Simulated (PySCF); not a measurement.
PySCF input:

```python
from pyscf import gto, scf, dft

mol = gto.M(
    atom='''
    C    -0.02532157    0.79659948    0.00616620
    O    -0.00968659   -0.72153609    0.05677689
    H    -1.07603513    1.05857315    0.06196596
    H     0.88071834   -1.11904627    0.10703011
    H     0.51569145    1.10272426    0.89461166
    H     0.44963847    1.10891103   -0.91835118
    H    -0.54059096   -1.15847037   -0.63646886
    ''',
    basis='def2-tzvpd',
    charge=1,
    spin=0,
    verbose=4,
)

mf = dft.RKS(mol, xc='tpssh').density_fit(auxbasis='def2-universal-jkfit')
mf.grids.level = 3
mf.conv_tol = 1e-9
mf.max_cycle = 100
mf.max_memory = 1500
mf.kernel()
if not mf.converged:
    mf = mf.newton()
    mf.kernel(mf.make_rdm1())
mf.analyze()
```

Question: What final total energy does it print?

Answer: -116.07560 Eh (TPSSh/def2-TZVPD).
